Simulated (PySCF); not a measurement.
## HOMO energy and vertical ionisation energy

PBE0-D3(BJ)/ma-def2-TZVP single points (PySCF) on relaxed neutral molecules. The ionisation energy is the difference of two SCF energies at the neutral's structure.

```tsv
molecule	−ε(HOMO) / eV	vertical ionisation energy / eV
trimethylamine, `CN(C)C` (C3H9N)	6.12	8.20
ethylenediamine, `NCCN` (C2H8N2)	6.69	8.81
vinyl iodide, `C=CI` (C2H3I)	7.10	?
ethyl iodide, `CCI` (C2H5I)	7.22	9.49
methylenimine, `C=N` (CH3N)	7.83	10.53
1,3,5-triazine, `c1ncncn1` (C3H3N3)	8.10	10.27
malononitrile, `N#CCC#N` (C3H2N2)	10.07	12.31
```

Problem. Fit a straight line to the complete rows and predict the ionisation energy of vinyl iodide, `C=CI` (C2H3I).

Solution. IE = 1.945 + 1.041·(−ε) (6 points, rms 0.20 eV, correlation 0.989). At 7.10 this gives 9.34 eV; the calculation itself gave 9.22 eV, so the fit is off by 0.12.

(vinyl iodide) Structures, frequencies and single points took 4.9 min of wall time on 1 thread of Arm Neoverse V1 (shared host), launched as `OMP_NUM_THREADS=1 python redox_run.py task.json out`.
